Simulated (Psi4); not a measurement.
# AlH3Cl− (SMILES [AlH3-][Cl]) at wB97M-V/def2-TZVPD (sweep point 4)

What is the vertical singlet–triplet gap of AlH3Cl− at wB97M-V/def2-TZVPD (sweep point 4)? Input form: a Python script.

The results are computed with Psi4 1.11.

**1. The system as given**

AlH3Cl− has 5 atoms, charge -1, and is taken as a singlet. SMILES: `[AlH3-][Cl]`. Geometry: a GFN2-xTB relaxation, a rough one for these elements and not checked as a minimum.

Bond lengths: Al1–Cl2 2.098 Å, Al1–H3 1.609 Å, Al1–H4 1.608 Å, Al1–H5 1.608 Å. Angles: Cl2–Al1–H3 107.0°, Cl2–Al1–H4 107.0°, Cl2–Al1–H5 107.1°, H3–Al1–H4 111.8°, H3–Al1–H5 111.7°, H4–Al1–H5 111.8°.

**2. A single-point energy at wB97M-V/def2-TZVPD (sweep point 4)**

File run.py:

```python
import psi4

psi4.set_memory('1600 MB')
psi4.set_num_threads(1)
psi4.core.set_output_file('output.dat', False)

geom = psi4.geometry("""
-1 1
Al     0.109160    -0.000440    -0.082500
Cl    -1.562720    -0.002110     1.184250
H      0.226090     1.478490    -0.704190
H     -0.160190    -1.106410    -1.218300
H      1.387660    -0.369540     0.820730
units angstrom
symmetry c1
""")

psi4.set_options({
    'basis': 'def2-TZVPD',
    'puream': True,
    'scf_type': 'pk',
    'dft_radial_points': 99,
    'dft_spherical_points': 590,
})

E, wfn = psi4.energy('wb97m-v', molecule=geom, return_wfn=True)
print(f'total energy {E:.8f} hartree = {E * 27.211386:.5f} eV')
for k, v in sorted(psi4.core.scalar_variables().items()):
    print(f'{k:45s} {v:18.10f}')
```

Run with:

```console
$ python run.py
```

output.dat, shortened:

```text
[...]
  Running in c1 symmetry.
[...]
  Nuclear repulsion =   78.196689782907086
[...]
  Multiplicity = 1
[...]
  Nalpha       = 17
  Nbeta        = 17
[...]
    Number of basis functions: 116
[...]
   @RKS iter   1:  -704.45170747782095   -5.51533e-01   3.18009e-03 DIIS/ADIIS
[...]
   @RKS iter   7:  -704.50957373138226   -1.49757e-07   7.39369e-07 DIIS
[...]
    Orbital Energies [Eh]
    ---------------------
    Doubly Occupied:
       1A   -101.650855     2A    -56.075714     3A     -9.426600
       4A     -7.126981     5A     -7.124885     6A     -7.124884
       7A     -4.062016     8A     -2.577193     9A     -2.574239
      10A     -2.574233    11A     -0.730717    12A     -0.343751
      13A     -0.245808    14A     -0.245779    15A     -0.241603
      16A     -0.172546    17A     -0.172413
[...]
  @RKS Final Energy:  -704.50957373138226
   => Energetics <=
    Nuclear Repulsion Energy =             78.1966897829070859
    One-Electron Energy =               -1137.5398794807308605
    Two-Electron Energy =                 391.4264410269175869
    DFT Exchange-Correlation Energy =     -36.7334488523605742
    Empirical Dispersion Energy =           0.0000000000000000
    VV10 Nonlocal Energy =                  0.1406237918845682
    Total Energy =                       -704.5095737313822610
[...]
 Multipole Moments:
 ------------------------------------------------------------------------------------
     Multipole            Electronic (a.u.)      Nuclear  (a.u.)        Total (a.u.)
 ------------------------------------------------------------------------------------
 L = 1.  Multiply by 2.5417464519 to convert [e a0] to [Debye]
 Dipole X            :         -4.4201555            3.4416347           -0.9785208
 Dipole Y            :         -0.0091520            0.0059608           -0.0031912
 Dipole Z            :          3.3507334           -2.6086279            0.7421055
 Magnitude           :                                                    1.2281017
[...]
```

Standard output:

```text
total energy -704.50957373 hartree = -19170.68195 eV
CURRENT ENERGY                                   -704.5095737314
CURRENT REFERENCE ENERGY                         -704.5095737314
DD SOLVATION ENERGY                                 0.0000000000
DFT FUNCTIONAL TOTAL ENERGY                      -704.5095737314
DFT TOTAL ENERGY                                 -704.5095737314
DFT VV10 ENERGY                                     0.1406237919
DFT XC ENERGY                                     -36.7334488524
GRID ELECTRONS ALPHA                               16.9999998921
GRID ELECTRONS BETA                                16.9999998921
GRID ELECTRONS TOTAL                               33.9999997841
NUCLEAR REPULSION ENERGY                           78.1966897829
ONE-ELECTRON ENERGY                             -1137.5398794807
PCM POLARIZATION ENERGY                             0.0000000000
PE ENERGY                                           0.0000000000
SCF ITERATION ENERGY                             -704.5095737314
SCF ITERATIONS                                      7.0000000000
SCF TOTAL ENERGY                                 -704.5095737314
TWO-ELECTRON ENERGY                               391.4264410269
XC GRID RADIAL POINTS                              99.0000000000
XC GRID SPHERICAL POINTS                          590.0000000000
XC GRID TOTAL POINTS                           281895.0000000000
```

It took 53 s on 1 thread of Intel Xeon 6975P-C (Granite Rapids), shared host; peak memory 0.87 GiB.

**3. The triplet at the same level**

File alclh3.py:

```python
import psi4

psi4.set_memory('1600 MB')
psi4.set_num_threads(1)
psi4.core.set_output_file('alclh3.out', False)

m = psi4.geometry("""
-1 3
Al     0.109160    -0.000440    -0.082500
Cl    -1.562720    -0.002110     1.184250
H      0.226090     1.478490    -0.704190
H     -0.160190    -1.106410    -1.218300
H      1.387660    -0.369540     0.820730
symmetry c1
""")

psi4.set_options({
    'reference': 'uks',
    'puream': True,
    'scf_type': 'pk',
    'dft_radial_points': 99,
    'dft_spherical_points': 590,
    'maxiter': 150,
})

energy_value, wavefunction = psi4.energy('wb97m-v/def2-TZVPD', return_wfn=True)
print('E =', round(energy_value, 9))
```

Run with:

```console
$ python alclh3.py
```

alclh3.out, shortened:

```text
[...]
  Running in c1 symmetry.
[...]
  Nuclear repulsion =   78.196689782907086
[...]
  Multiplicity = 3
[...]
  Nalpha       = 18
  Nbeta        = 16
[...]
    Number of basis functions: 116
[...]
   @UKS iter   1:  -704.20203777679615   -3.01864e-01   3.12872e-03 DIIS/ADIIS
[...]
   @UKS iter  30:  -704.28882800490294   -6.50454e-07   5.96952e-07 DIIS
[...]
   @S^2 Observed:                2.009459653E+00
[...]
    Orbital Energies [Eh]
    ---------------------
    Alpha Occupied:
       1A   -101.733110     2A    -56.174559     3A     -9.506812
       4A     -7.209296     5A     -7.206172     6A     -7.203691
       7A     -4.161276     8A     -2.677009     9A     -2.674589
      10A     -2.672156    11A     -0.804939    12A     -0.452030
      13A     -0.352866    14A     -0.322354    15A     -0.316107
      16A     -0.289045    17A     -0.258983    18A      0.046549
    Alpha Virtual:
      19A      0.133581    20A      0.160463    21A      0.162429
      22A      0.167275    23A      0.187746    24A      0.189005
      25A      0.199185    26A      0.206402    27A      0.242810
[...]
  @UKS Final Energy:  -704.28882800490294
   => Energetics <=
    Nuclear Repulsion Energy =             78.1966897829070859
    One-Electron Energy =               -1134.5788002812091690
    Two-Electron Energy =                 388.5674865588090938
    DFT Exchange-Correlation Energy =     -36.6136025571735217
    Empirical Dispersion Energy =           0.0000000000000000
    VV10 Nonlocal Energy =                  0.1393984917635349
    Total Energy =                       -704.2888280049029390
[...]
 Multipole Moments:
 ------------------------------------------------------------------------------------
     Multipole            Electronic (a.u.)      Nuclear  (a.u.)        Total (a.u.)
 ------------------------------------------------------------------------------------
 L = 1.  Multiply by 2.5417464519 to convert [e a0] to [Debye]
 Dipole X            :         -3.2462212            3.4416347            0.1954136
 Dipole Y            :         -0.2079052            0.0059608           -0.2019444
 Dipole Z            :          2.5316164           -2.6086279           -0.0770115
 Magnitude           :                                                    0.2913739
[...]
```

The script printed:

```text
E = -704.288828005
```

Run time: 3.5 min. Hardware: 1 thread of Intel Xeon 6975P-C (Granite Rapids), shared host; peak memory 0.87 GiB.

**4. Results**

At wB97M-V/def2-TZVPD (sweep point 4):

| quantity | value |
| --- | --- |
| singlet: total energy | -704.50957 Eh |
| singlet: HOMO energy | -4.69 eV |
| singlet: LUMO energy | 4.13 eV |
| singlet: HOMO–LUMO gap (to an unbound level, set by the basis) | 8.83 eV |
| triplet: total energy | -704.28883 Eh |
| triplet: HOMO energy (highest over α and β) | 1.27 eV |
| triplet: ⟨S²⟩ | 2.009 |
| vertical energy of the triplet above the singlet | 6.007 eV |

At this shape the triplet lies 6.01 eV (580 kJ/mol) above the singlet. For an anion a state so high probably lies above electron detachment. The HOMO (triplet) lies at positive energy, 1.27 eV; only total energies tell whether the electron is bound.
